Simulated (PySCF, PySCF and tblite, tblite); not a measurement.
# C₅H₁₃N: conformers and averaged spectra, part 2 of 3

PySCF and tblite. Atoms count from 0.

### Step 4. GFN2-xTB relaxation, conformer 5

The job: settings as JSON, then the geometry in Å.

```
{"job": {"xc": "GFN2-xTB", "basis": "xTB", "kind": "relax"}, "charge": 0, "multiplicity": 1}
C     -2.208400    -0.777500     0.018400
C     -1.482300     0.374100    -0.669900
C     -0.233700     0.851400     0.119100
N      1.037700     0.290300    -0.342400
C      1.123700    -1.163000    -0.122200
C      2.143500     0.946900     0.353000
H     -3.105900    -1.037800    -0.564500
H     -2.540900    -0.477400     1.025700
H     -1.596600    -1.674800     0.114900
H     -2.182900     1.208100    -0.744800
H     -1.211700     0.087100    -1.687100
H     -0.193800     1.937300    -0.042300
H     -0.390200     0.708800     1.204300
H      0.434500    -1.691300    -0.791000
H      2.118400    -1.523300    -0.394200
H      0.920000    -1.445300     0.921100
H      3.112000     0.582100    -0.013500
H      2.133500     2.020500     0.162000
H      2.113400     0.793100     1.445800
```

Standard output:

```text
step      E/eV     max force
  0    -550.95579    0.649
  1    -550.98150    0.295
  2    -550.99425    0.251
  3    -551.00424    0.230
  4    -551.01198    0.234
  5    -551.01696    0.155
  6    -551.01928    0.118
  7    -551.02019    0.064
  8    -551.02078    0.077
  9    -551.02140    0.078
 10    -551.02205    0.087
 11    -551.02271    0.075
 12    -551.02339    0.070
 13    -551.02417    0.084
 14    -551.02499    0.071
 15    -551.02565    0.075
 16    -551.02611    0.054
 17    -551.02647    0.048
 18    -551.02681    0.050
 19    -551.02710    0.038
 20    -551.02710    0.038
 21    -551.02723    0.029
 22    -551.02746    0.034
 23    -551.02757    0.038
 24    -551.02781    0.039
 25    -551.02800    0.037
 26    -551.02822    0.032
 27    -551.02841    0.029
 28    -551.02860    0.032
 29    -551.02877    0.035
 30    -551.02893    0.030
 31    -551.02908    0.024
 32    -551.02924    0.032
 33    -551.02943    0.039
 34    -551.02972    0.047
 35    -551.03015    0.055
 36    -551.03071    0.079
 37    -551.03131    0.077
 38    -551.03189    0.069
 39    -551.03242    0.061
 40    -551.03293    0.057
 41    -551.03349    0.069
 42    -551.03395    0.046
 43    -551.03422    0.036
 44    -551.03438    0.031
 45    -551.03457    0.041
 46    -551.03477    0.044
 47    -551.03495    0.030
 48    -551.03511    0.031
 49    -551.03529    0.029
 50    -551.03549    0.034
 51    -551.03568    0.030
 52    -551.03581    0.024
 53    -551.03591    0.019
 54    -551.03600    0.018
 55    -551.03607    0.016
 56    -551.03611    0.013
 57    -551.03615    0.012
 58    -551.03619    0.017
 59    -551.03624    0.020
 60    -551.03629    0.016
 61    -551.03632    0.015
 62    -551.03634    0.011
 63    -551.03636    0.009
 64    -551.03639    0.010
 65    -551.03641    0.013
 66    -551.03644    0.013
 67    -551.03647    0.015
 68    -551.03649    0.014
 69    -551.03651    0.008
 70    -551.03652    0.007
 71    -551.03653    0.008
 72    -551.03654    0.011
 73    -551.03655    0.010
 74    -551.03655    0.005
 75    -551.03656    0.005
 76    -551.03656    0.004
 77    -551.03657    0.007
 78    -551.03657    0.007
 79    -551.03658    0.007
 80    -551.03659    0.006
 81    -551.03660    0.010
 82    -551.03661    0.011
 83    -551.03662    0.007
 84    -551.03662    0.005
 85    -551.03662    0.004
```

The energy fell by 0.081 eV, and the atoms moved 0.15 Å (root mean square).

### Step 5. Shieldings, conformer 1: PBE0/pcSseg-1 in chloroform

The job: settings as JSON, then the geometry in Å.

```
{"job": {"xc": "PBE0", "basis": "pcSseg-1", "solvent": "chloroform", "kind": "nmr", "pop": true}, "charge": 0, "multiplicity": 1}
C      2.160526    -0.154154    -0.793608
C      1.528424     0.196958     0.546776
C      0.125621     0.778633     0.366433
N     -0.756713    -0.112228    -0.370014
C     -1.183513    -1.244566     0.423643
C     -1.897584     0.595660    -0.909704
H      2.280046     0.739246    -1.402131
H      1.520485    -0.849422    -1.329236
H      3.138028    -0.609134    -0.650654
H      2.140513     0.938586     1.065321
H      1.489241    -0.692517     1.177330
H     -0.295901     1.037261     1.355772
H      0.212395     1.703378    -0.210234
H     -1.808217    -1.892661    -0.189775
H     -0.315970    -1.814753     0.747240
H     -1.759435    -0.944068     1.314832
H     -2.500634    -0.097425    -1.495053
H     -2.536469     1.039286    -0.128610
H     -1.550646     1.391170    -1.567840
```

Standard output:

```text
coarse grid: 14552 points
cycle   1  E = -252.6775057446  dE =  4.116e-01  |g| = 3.871e-01  |ddm| = 3.544e+00
cycle   2  E = -252.6731209915  dE =  4.385e-03  |g| = 4.213e-01  |ddm| = 7.820e-01
cycle   3  E = -252.7191769631  dE = -4.606e-02  |g| = 4.428e-02  |ddm| = 4.172e-01
cycle   4  E = -252.7194495429  dE = -2.726e-04  |g| = 2.431e-02  |ddm| = 4.741e-02
cycle   5  E = -252.7195639688  dE = -1.144e-04  |g| = 4.427e-03  |ddm| = 2.143e-02
cycle   6  E = -252.7195677707  dE = -3.802e-06  |g| = 1.005e-03  |ddm| = 4.239e-03
final grid: 136872 points
cycle   7  E = -252.7548707781  dE = -4.143e-05  |g| = 9.196e-03  |ddm| = 2.614e-02
cycle   8  E = -252.7548647647  dE =  6.013e-06  |g| = 1.043e-02  |ddm| = 1.728e-02
cycle   9  E = -252.7548928849  dE = -2.812e-05  |g| = 6.891e-04  |ddm| = 9.331e-03
cycle  10  E = -252.7548929730  dE = -8.816e-08  |g| = 2.317e-04  |ddm| = 6.940e-04
cycle  11  E = -252.7548929832  dE = -1.021e-08  |g| = 4.102e-05  |ddm| = 1.893e-04
cycle  12  E = -252.7548929835  dE = -3.140e-10  |g| = 1.798e-05  |ddm| = 5.277e-05
converged SCF energy = -252.7548929835

GIAO shielding tensors (ppm)
atom      isotropic    diamagn.    paramagn.     s11        s22        s33       span
  0 C      174.161     247.570     -73.409    160.559    174.481    187.443     26.884
  1 C      163.130     248.203     -85.074    151.017    164.996    173.376     22.359
  2 C      124.629     249.092    -124.463    100.149    116.325    157.415     57.266
  3 N      229.861     322.557     -92.696    193.149    240.440    255.995     62.845
  4 C      144.384     248.264    -103.881    111.649    134.963    186.539     74.890
  5 C      137.094     246.504    -109.410    108.474    116.659    186.148     77.674
  6 H       31.172      30.203       0.969     27.082     28.754     37.681     10.599
  7 H       30.100      31.438      -1.338     24.460     31.366     34.474     10.013
  8 H       30.805      28.592       2.212     26.162     27.921     38.331     12.169
  9 H       30.407      30.742      -0.335     25.348     28.597     37.275     11.927
 10 H       30.090      32.323      -2.233     25.698     29.587     34.984      9.286
 11 H       29.602      32.598      -2.995     25.482     29.351     33.974      8.492
 12 H       29.411      33.560      -4.150     24.518     29.527     34.187      9.670
 13 H       29.444      30.767      -1.322     25.215     26.804     36.314     11.100
 14 H       29.034      31.970      -2.936     23.713     28.429     34.959     11.246
 15 H       30.314      30.767      -0.453     27.112     27.265     36.564      9.451
 16 H       29.198      29.968      -0.770     25.026     26.348     36.220     11.194
 17 H       29.673      29.734      -0.061     26.346     26.826     35.846      9.501
 18 H       29.242      30.595      -1.353     24.620     27.115     35.990     11.370
```

It took 27 s on 1 thread of Intel Xeon 6975P-C, shared host; peak memory 0.89 GiB.

Key values: HOMO -6.08 eV, LUMO 1.56 eV; dipole 0.80 D.

The fields below are evaluated on a grid from the run's orbitals.

Frontier orbitals at PBE0/pcSseg-1, with the share of their density that lies nearest to each atom:

| orbital | energy (eV) | lies on |
| --- | --- | --- |
| HOMO | -6.08 | N3 61 %; H11, H15, H17 about 7 % each |
| LUMO | 1.56 | 6 H atoms about 8 % each; 5 H atoms about 6 % each |

ELF in a plane through or near 6 of the atoms.

Values, 10 rows by 14 columns:
```
0.00 0.00 0.00 0.00 0.00 0.00 0.00 0.00 0.00 0.00 0.00 0.00 0.00 0.00
0.00 0.00 0.00 0.00 0.00 0.00 0.00 0.00 0.00 0.00 0.00 0.00 0.00 0.00
0.00 0.00 0.00 0.00 0.03 0.11 0.01 0.53 0.08 0.42 0.06 0.00 0.00 0.00
0.00 0.00 0.00 0.01 0.83 1.00 0.12 0.44 0.75 1.00 0.70 0.00 0.00 0.00
0.00 0.00 0.00 0.02 0.42 0.57 0.40 0.14 0.30 0.29 0.02 0.00 0.00 0.00
0.00 0.00 0.00 0.04 0.60 0.29 0.66 0.32 0.52 0.33 0.90 0.24 0.00 0.00
0.00 0.00 0.00 0.01 0.03 0.04 0.95 0.91 0.05 0.82 0.99 0.53 0.00 0.00
0.00 0.00 0.00 0.00 0.01 0.02 0.99 0.86 0.10 0.29 0.14 0.02 0.00 0.00
0.00 0.00 0.00 0.00 0.00 0.00 0.01 0.00 0.01 0.04 0.00 0.00 0.00 0.00
0.00 0.00 0.00 0.00 0.00 0.00 0.00 0.00 0.00 0.00 0.00 0.00 0.00 0.00
```
The map spans 11.4 Å across and 9.2 Å up, centred on the molecule. Atoms in the plane (x, y in Å): C1 (-1.6, 0.2), C2 (-0.2, -0.4), H10 (-1.5, 1.3), H12 (-0.3, -1.5), H15 (1.7, 1.6), H17 (2.5, -0.9).

On the surface of density 0.002 e/bohr³ the electrostatic potential runs from -1.33 V near N3 to 0.59 V near H14.

### Step 6. Shieldings, conformer 2: PBE0/pcSseg-1 in chloroform

The job: settings as JSON, then the geometry in Å.

```
{"job": {"xc": "PBE0", "basis": "pcSseg-1", "solvent": "chloroform", "kind": "nmr", "pop": false}, "charge": 0, "multiplicity": 1}
C     -2.712071     0.212722     0.024860
C     -1.341696    -0.122438     0.600510
C     -0.226747     0.241377    -0.379226
N      1.089160     0.207549     0.238501
C      2.071560     0.887968    -0.579394
C      1.520900    -1.141144     0.539926
H     -3.497284    -0.063298     0.724588
H     -2.876939    -0.326212    -0.905981
H     -2.792413     1.278268    -0.178381
H     -1.306199    -1.187447     0.833984
H     -1.180993     0.432567     1.525974
H     -0.277500    -0.422304    -1.262693
H     -0.396321     1.265290    -0.723792
H      1.760869     1.920676    -0.731818
H      3.028307     0.888961    -0.058692
H      2.210601     0.414223    -1.564890
H      2.504890    -1.102946     1.005083
H      0.829263    -1.598432     1.243365
H      1.582812    -1.776128    -0.359387
```

Standard output:

```text
coarse grid: 14552 points
cycle   1  E = -252.6790933505  dE =  4.061e-01  |g| = 3.798e-01  |ddm| = 3.546e+00
cycle   2  E = -252.6780689176  dE =  1.024e-03  |g| = 3.980e-01  |ddm| = 7.525e-01
cycle   3  E = -252.7193795636  dE = -4.131e-02  |g| = 3.794e-02  |ddm| = 3.870e-01
cycle   4  E = -252.7195754853  dE = -1.959e-04  |g| = 2.119e-02  |ddm| = 3.886e-02
cycle   5  E = -252.7196607852  dE = -8.530e-05  |g| = 4.802e-03  |ddm| = 1.875e-02
cycle   6  E = -252.7196653725  dE = -4.587e-06  |g| = 8.770e-04  |ddm| = 4.574e-03
final grid: 136872 points
cycle   7  E = -252.7545927609  dE = -4.337e-05  |g| = 9.182e-03  |ddm| = 3.004e-02
cycle   8  E = -252.7545884002  dE =  4.361e-06  |g| = 1.009e-02  |ddm| = 1.649e-02
cycle   9  E = -252.7546148109  dE = -2.641e-05  |g| = 4.444e-04  |ddm| = 8.711e-03
cycle  10  E = -252.7546148441  dE = -3.314e-08  |g| = 2.158e-04  |ddm| = 4.913e-04
cycle  11  E = -252.7546148533  dE = -9.251e-09  |g| = 3.626e-05  |ddm| = 1.711e-04
cycle  12  E = -252.7546148536  dE = -2.408e-10  |g| = 1.553e-05  |ddm| = 4.557e-05
converged SCF energy = -252.7546148536

GIAO shielding tensors (ppm)
atom      isotropic    diamagn.    paramagn.     s11        s22        s33       span
  0 C      173.138     245.930     -72.791    161.336    169.496    188.582     27.246
  1 C      160.119     248.324     -88.206    143.157    165.092    172.107     28.950
  2 C      121.840     250.303    -128.464     92.253    107.632    165.634     73.381
  3 N      221.318     322.651    -101.333    190.661    216.595    256.700     66.038
  4 C      137.173     246.932    -109.759    109.081    116.151    186.286     77.205
  5 C      142.472     248.484    -106.012    111.274    131.003    185.140     73.866
  6 H       30.479      27.662       2.817     25.748     27.678     38.010     12.262
  7 H       30.823      29.452       1.371     26.335     29.142     36.992     10.657
  8 H       30.844      29.505       1.340     26.465     29.094     36.974     10.510
  9 H       29.998      32.662      -2.664     24.551     31.305     34.138      9.587
 10 H       30.426      32.410      -1.984     25.534     30.576     35.168      9.634
 11 H       29.859      33.874      -4.014     26.396     30.368     32.814      6.418
 12 H       29.445      34.533      -5.088     24.348     30.387     33.600      9.252
 13 H       29.188      30.606      -1.418     24.880     26.870     35.813     10.933
 14 H       29.255      29.873      -0.618     25.052     26.464     36.248     11.196
 15 H       29.758      30.125      -0.368     26.514     27.104     35.656      9.142
 16 H       29.398      30.610      -1.212     25.200     26.853     36.139     10.938
 17 H       28.977      31.937      -2.959     23.792     28.311     34.830     11.038
 18 H       30.234      31.079      -0.845     27.084     27.560     36.058      8.974
```

Wall time 18 s (1 thread of Intel Xeon 6975P-C, shared host); peak memory 0.91 GiB.

In short: HOMO -6.10 eV, LUMO 1.64 eV; dipole 0.70 D.

### Step 7. Shieldings, conformer 3: PBE0/pcSseg-1 in chloroform

The job: settings as JSON, then the geometry in Å.

```
{"job": {"xc": "PBE0", "basis": "pcSseg-1", "solvent": "chloroform", "kind": "nmr", "pop": false}, "charge": 0, "multiplicity": 1}
C      2.576149    -0.204741    -0.306984
C      1.190110     0.014430     0.284621
C      0.098816    -0.208893    -0.774308
N     -1.276015    -0.032895    -0.349618
C     -1.716477    -0.992476     0.637970
C     -1.606193     1.320734     0.036080
H      2.672908    -1.219810    -0.686793
H      3.344053    -0.045454     0.446898
H      2.753597     0.485429    -1.129249
H      1.119811     1.032556     0.672785
H      1.039016    -0.676651     1.116295
H      0.268656     0.480111    -1.607701
H      0.187131    -1.228093    -1.163643
H     -2.802313    -0.933666     0.719863
H     -1.448228    -1.995015     0.308922
H     -1.289414    -0.821808     1.638203
H     -1.257516     2.008306    -0.732660
H     -2.690739     1.406288     0.110785
H     -1.173157     1.620899     1.002721
```

Standard output:

```text
coarse grid: 14552 points
cycle   1  E = -252.6763685114  dE =  4.060e-01  |g| = 3.834e-01  |ddm| = 3.550e+00
cycle   2  E = -252.6754068394  dE =  9.617e-04  |g| = 4.013e-01  |ddm| = 7.671e-01
cycle   3  E = -252.7173487096  dE = -4.194e-02  |g| = 3.568e-02  |ddm| = 3.866e-01
cycle   4  E = -252.7175397508  dE = -1.910e-04  |g| = 1.737e-02  |ddm| = 3.547e-02
cycle   5  E = -252.7175943463  dE = -5.460e-05  |g| = 5.640e-03  |ddm| = 1.721e-02
cycle   6  E = -252.7176005997  dE = -6.253e-06  |g| = 8.782e-04  |ddm| = 5.207e-03
final grid: 136872 points
cycle   7  E = -252.7531782842  dE = -4.850e-05  |g| = 9.532e-03  |ddm| = 3.184e-02
cycle   8  E = -252.7531733849  dE =  4.899e-06  |g| = 1.054e-02  |ddm| = 1.726e-02
cycle   9  E = -252.7532020521  dE = -2.867e-05  |g| = 3.720e-04  |ddm| = 8.903e-03
cycle  10  E = -252.7532020758  dE = -2.378e-08  |g| = 1.843e-04  |ddm| = 4.319e-04
cycle  11  E = -252.7532020831  dE = -7.298e-09  |g| = 3.800e-05  |ddm| = 1.451e-04
cycle  12  E = -252.7532020834  dE = -2.573e-10  |g| = 1.355e-05  |ddm| = 4.669e-05
converged SCF energy = -252.7532020834

GIAO shielding tensors (ppm)
atom      isotropic    diamagn.    paramagn.     s11        s22        s33       span
  0 C      174.046     246.250     -72.204    165.866    167.299    188.972     23.106
  1 C      173.074     251.132     -78.058    169.364    171.570    178.287      8.923
  2 C      122.432     248.038    -125.605     96.079    109.127    162.091     66.011
  3 N      234.553     323.668     -89.115    191.037    255.958    256.664     65.627
  4 C      142.936     247.766    -104.830    117.629    126.009    185.170     67.541
  5 C      142.942     247.767    -104.825    117.624    126.013    185.189     67.565
  6 H       31.062      29.569       1.493     26.559     29.147     37.480     10.921
  7 H       30.494      28.161       2.333     25.750     27.803     37.930     12.180
  8 H       31.062      29.573       1.488     26.558     29.147     37.479     10.921
  9 H       30.305      33.307      -3.002     24.309     31.444     35.164     10.855
 10 H       30.306      33.303      -2.997     24.310     31.443     35.165     10.855
 11 H       28.987      33.243      -4.256     23.797     29.991     33.173      9.375
 12 H       28.986      33.241      -4.255     23.797     29.988     33.173      9.376
 13 H       29.227      29.884      -0.657     24.960     26.666     36.055     11.095
 14 H       29.347      30.972      -1.625     25.547     26.681     35.812     10.265
 15 H       29.393      31.428      -2.034     25.008     28.460     34.712      9.704
 16 H       29.348      30.978      -1.630     25.548     26.682     35.814     10.266
 17 H       29.228      29.889      -0.661     24.961     26.667     36.057     11.096
 18 H       29.393      31.430      -2.037     25.008     28.458     34.712      9.704
```

It took 17 s on 1 thread of Intel Xeon 6975P-C, shared host; peak memory 0.99 GiB.

In short: HOMO -5.83 eV, LUMO 1.55 eV; dipole 0.87 D.

(Part 2 of 3 ends here.)
